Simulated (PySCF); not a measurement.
All values below come from B3LYP-D3(BJ)/def2-TZVP (PySCF). Isolated molecules, 0 K electronic values unless said otherwise. B3LYP has the VWN-RPA correlation part, as in Gaussian. 

Reference species (SMILES): `FC(F)F` (neutral, multiplicity 1).

```yaml
dipole_moment: 1.60 D
```

Changed species: `FC(Cl)(F)F` (whole molecule; the reference has whole molecule).

Problem. Give the shifts of the dipole moment.

Solution. the dipole moment falls by 1.19 D, to 0.41 D.
